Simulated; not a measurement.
The input, for the program:

```yaml
crystal:
  periodic: [false, false, false]
  atoms:
    - {symbol: H, position_ang: [-2.839170, 0.000000, -0.000001]}
    - {symbol: H, position_ang: [-2.007170, 0.000000, -0.000001]}
    - {symbol: Ge, position_ang: [0.045830, 0.000000, 0.000000]}
    - {symbol: H, position_ang: [0.514498, -1.465915, 0.000000]}
    - {symbol: H, position_ang: [0.514499, 0.732957, -1.269519]}
    - {symbol: H, position_ang: [0.514498, 0.732957, 1.269520]}
basis:
  gaussian: {orbitals: cc-pVTZ}
correlation: {method: sc_nevpt2, electrons: outside_noble_gas, active_space: {window: {electrons: 3, orbitals: 3}}}
magnetization: {spin_polarized: true, initial_magnetization: 1}
```

```sh
$ dft run in.yaml --threads 1 --pin off --events-out ev --progress --plain --max-ram 2393MiB
```

Task: One thing in this input was set wrong on purpose, beside settings that are merely unusual. What is the gravest fault, and what does the program do?

Result: Active space on unrestricted orbitals. How the run ends: refused.
```
Error: invalid value for `correlation.active_space`: it starts from restricted Hartree–Fock orbitals; set hamiltonian.xc: hf without magnetization.spin_polarized
```

Timing: the run behind this (6 atoms in its input) lasted 0.03 s of wall time on one thread of Arm Neoverse N1. The host was shared, and the program was a development build.
